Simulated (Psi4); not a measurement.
# CH4FSi (SMILES C[SiH]F): UMP2/cc-pVDZ-F12 (density fitting, density fitting for correlation, sweep point 1)

What is the vertical ionisation energy of CH4FSi at UMP2/cc-pVDZ-F12 (density fitting, density fitting for correlation, sweep point 1)? 

Program for the calculation: Psi4 1.11.

## 1. The molecule

The species is CH4FSi (7 atoms), meant as a doublet with charge 0. As SMILES, `C[SiH]F`. The coordinates come from a PBE0-D4/def2-TZVP relaxation.

Bond lengths: C1–Si2 1.864 Å, Si2–F3 1.609 Å, C1–H4 1.091 Å, C1–H5 1.093 Å, C1–H6 1.094 Å, Si2–H7 1.494 Å. Angles: C1–Si2–F3 108.7°, C1–Si2–H7 111.7°, F3–Si2–H7 106.7°, Si2–C1–H4 111.5°, Si2–C1–H5 109.9°, Si2–C1–H6 110.0°, H4–C1–H5 108.4°, H4–C1–H6 108.5°, H5–C1–H6 108.5°.

## 2. The energy at UMP2/cc-pVDZ-F12 (density fitting, density fitting for correlation, sweep point 1)

Contents of calc.inp:

```
memory 1600 MB

molecule {
  0 2
  C     -1.23493602     0.73604833    -0.56313839
  Si     1.73363475    -1.12268629    -0.19672049
  F      1.21074753    -3.42569552     1.71889488
  H     -2.73046528    -0.39268509    -1.42504247
  H     -0.88854922     2.38275567    -1.76065783
  H     -1.89104893     1.39518480     1.28425787
  H      3.80080615     0.42707810     0.94240642
  units au
  symmetry c1
}

set {
  basis cc-pVDZ-F12
  reference uhf
  puream true
  scf_type df
  num_frozen_docc 7
  maxiter 150
}

result = energy('mp2')
```

Launch:

```sh
$ psi4 -n 1 calc.inp calc.out
```

calc.out:

```text
[...]
  Running in c1 symmetry.
[...]
  Nuclear repulsion =  106.882452003914793
[...]
  Multiplicity = 2
[...]
  Nalpha       = 17
  Nbeta        = 16
[...]
    Number of basis functions: 135
[...]
   @DF-UHF iter   1:  -428.55106219608217   -7.41542e-01   3.55368e-03 ADIIS/DIIS
[...]
   @DF-UHF iter  13:  -428.66681450598981   -3.61524e-11   9.49734e-09 DIIS
[...]
   @S^2 Observed:                7.530767103E-01
[...]
    Orbital Energies [Eh]
    ---------------------
    Alpha Occupied:
       1A    -68.816783     2A    -26.281106     3A    -11.222980
       4A     -6.161639     5A     -4.273510     6A     -4.265460
       7A     -4.263865     8A     -1.582880     9A     -0.965708
      10A     -0.756416    11A     -0.666633    12A     -0.661674
      13A     -0.610685    14A     -0.574948    15A     -0.563779
      16A     -0.473473    17A     -0.339322
    Alpha Virtual:
      18A      0.044045    19A      0.053875    20A      0.062645
      21A      0.066587    22A      0.103461    23A      0.106626
      24A      0.108217    25A      0.153622    26A      0.167282
[...]
  @DF-UHF Final Energy:  -428.66681450598981
   => Energetics <=
    Nuclear Repulsion Energy =            106.8824520039147927
    One-Electron Energy =                -806.6364850699200133
    Two-Electron Energy =                 271.0872185600154580
    Total Energy =                       -428.6668145059898052
  UHF NO Occupations:
  HONO-2 :   15  A 1.9998342
  HONO-1 :   16  A 1.9987863
[...]
 Multipole Moments:
 ------------------------------------------------------------------------------------
     Multipole            Electronic (a.u.)      Nuclear  (a.u.)        Total (a.u.)
 ------------------------------------------------------------------------------------
 L = 1.  Multiply by 2.5417464519 to convert [e a0] to [Debye]
 Dipole X            :          2.5432045           -2.7379416           -0.1947371
 Dipole Y            :         -4.9804832            5.5794419            0.5989587
 Dipole Z            :          1.4087617           -1.7976209           -0.3888593
 Magnitude           :                                                    0.7401930
[...]
```

It took 4.5 s on 1 thread of Intel Xeon Platinum 8488C (Sapphire Rapids), shared host; peak memory 0.35 GiB.

## 3. The singlet cation, same level

Contents of job.in:

```
memory 1.6 GB

molecule mol {
  1 1
  C     -1.23493602     0.73604833    -0.56313839
  Si     1.73363475    -1.12268629    -0.19672049
  F      1.21074753    -3.42569552     1.71889488
  H     -2.73046528    -0.39268509    -1.42504247
  H     -0.88854922     2.38275567    -1.76065783
  H     -1.89104893     1.39518480     1.28425787
  H      3.80080615     0.42707810     0.94240642
  units bohr
  symmetry c1
}

set {
  puream true
  scf_type df
  num_frozen_docc 7
}

energy('mp2/cc-pVDZ-F12')
```

Launch:

```sh
$ psi4 -n 1 job.in job.out
```

job.out:

```text
[...]
  Running in c1 symmetry.
[...]
  Nuclear repulsion =  106.882452003914793
[...]
  Multiplicity = 1
[...]
  Nalpha       = 16
  Nbeta        = 16
[...]
    Number of basis functions: 135
[...]
   @DF-RHF iter   1:  -428.23667740771344   -4.27157e-01   3.60478e-03 ADIIS/DIIS
[...]
   @DF-RHF iter  12:  -428.36112550164648   -8.69704e-12   4.23351e-09 DIIS
[...]
    Orbital Energies [Eh]
    ---------------------
    Doubly Occupied:
       1A    -69.141676     2A    -26.531624     3A    -11.456823
       4A     -6.479843     5A     -4.586490     6A     -4.584088
       7A     -4.582727     8A     -1.821345     9A     -1.188449
      10A     -0.990239    11A     -0.902141    12A     -0.887507
      13A     -0.843894    14A     -0.789125    15A     -0.780862
      16A     -0.707538
[...]
  @DF-RHF Final Energy:  -428.36112550164648
   => Energetics <=
    Nuclear Repulsion Energy =            106.8824520039147927
    One-Electron Energy =                -797.9384128006751098
    Two-Electron Energy =                 262.6948352951138759
    Total Energy =                       -428.3611255016464838
[...]
 Multipole Moments:
 ------------------------------------------------------------------------------------
     Multipole            Electronic (a.u.)      Nuclear  (a.u.)        Total (a.u.)
 ------------------------------------------------------------------------------------
 L = 1.  Multiply by 2.5417464519 to convert [e a0] to [Debye]
 Dipole X            :          3.1710436           -2.7379416            0.4331019
 Dipole Y            :         -4.6016207            5.5794419            0.9778212
 Dipole Z            :          0.4511914           -1.7976209           -1.3464296
 Magnitude           :                                                    1.7194721
[...]
```

It took 3.9 s on 1 thread of Intel Xeon Platinum 8488C (Sapphire Rapids), shared host; peak memory 0.35 GiB.

## 4. Results

Level: UMP2/cc-pVDZ-F12 (density fitting, density fitting for correlation, sweep point 1), 7 core orbitals frozen.

```
                                                                  quantity          value
                                              doublet CH4FSi: total energy  -429.15514 Eh
doublet CH4FSi: HOMO energy (Hartree–Fock orbitals) (highest over α and β)       -9.23 eV
 doublet CH4FSi: LUMO energy (Hartree–Fock orbitals) (lowest over α and β)        0.93 eV
               doublet CH4FSi: correlation energy (7 core orbitals frozen)     -488.3 mEh
                         doublet CH4FSi: ⟨S²⟩ of the reference determinant          0.753
                                              singlet cation: total energy  -428.84776 Eh
                       singlet cation: HOMO energy (Hartree–Fock orbitals)      -19.25 eV
                       singlet cation: LUMO energy (Hartree–Fock orbitals)       -7.37 eV
                     singlet cation: HOMO–LUMO gap (Hartree–Fock orbitals)       11.88 eV
               singlet cation: correlation energy (7 core orbitals frozen)     -486.6 mEh
                        vertical ionisation energy (to the singlet cation)       8.364 eV
```

**Reading.** Removing an electron at fixed nuclei costs 8.36 eV (807 kJ/mol). Only the singlet of the ionised species was computed; a triplet could lie lower.
